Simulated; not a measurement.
# Cost against result

The pair of CH$_{3}$F (SMILES CF, atoms 1–5) and CH$_{3}$F (SMILES CF, atoms 6–10), both closed shells, in one local arrangement (a lower one may exist), relaxed at PBE0-D4/def2-TZVP:

```xyz
10
angstrom
C -0.0252 0.1408 -1.9640
F -0.0743 -0.0873 -3.3232
H 0.7918 0.8300 -1.7438
H 0.1435 -0.8076 -1.4497
H -0.9715 0.5752 -1.6374
C 0.0278 -0.1715 2.0711
F 0.0162 0.7292 1.0268
H 1.0190 -0.6248 2.1381
H -0.7235 -0.9418 1.8845
H -0.2036 0.3578 2.9976
```

Interaction energies are counterpoise-corrected; the time is that of the whole pair.

Computed with an electronic-structure code (basis: as named in each row); correlated methods freeze the cores. B3LYP uses VWN-RPA correlation. Extrapolation: Hartree–Fock as exp(−7.88 √X), correlation as X^−2.97.

Times are rough, for one single point on 4 threads of a shared host (Intel Xeon 6975P-C).

The estimate by CCSD(T) at an estimated basis limit (MP2 extrapolated from triple and quadruple zeta, plus CCSD(T) − MP2 in triple zeta) is -0.063 eV.

```tsv
method	basis	time (s)	interaction energy (eV)	method less estimate
HF	STO-3G	under 1	0.009	0.072
PBE-D4	STO-3G	under 1	-0.019	0.044
SPW92	def2-SVP	under 1	-0.074	-0.010
B3LYP-D4	6-31G	under 1	-0.076	-0.012
PBE-D4	def2-SVP	under 1	-0.061	0.002
PBE0-D4	def2-SVP	under 1	-0.062	0.002
PBE-D4	def2-TZVPPD	under 1	-0.059	0.004
revPBE-D4	def2-TZVPPD	under 1	-0.048	0.016
BLYP-D4	def2-TZVPPD	under 1	-0.047	0.017
wB97M-V	def2-SVP	1	-0.056	0.007
PBE0-D4	def2-TZVPPD	1	-0.058	0.005
B3LYP-D4	def2-TZVPPD	1	-0.056	0.008
HSE06-D4	def2-TZVPPD	1	-0.058	0.005
r2SCAN-D4	def2-TZVPPD	1	-0.064	0.000
CCSD(T)	def2-SVP	1	-0.041	0.023
B2PLYP	def2-TZVPPD	2	-0.039	0.024
B97M-V	def2-TZVPPD	3	-0.058	0.006
wB97X-V	def2-TZVPPD	3	-0.063	0.000
wB97M-V	def2-TZVPPD	3	-0.061	0.003
MP2	def2-QZVPPD	8	-0.058	0.006
CCSD(T)	def2-TZVPPD	35	-0.059	0.005
```

No T1 diagnostic of these runs exceeds 0.011.
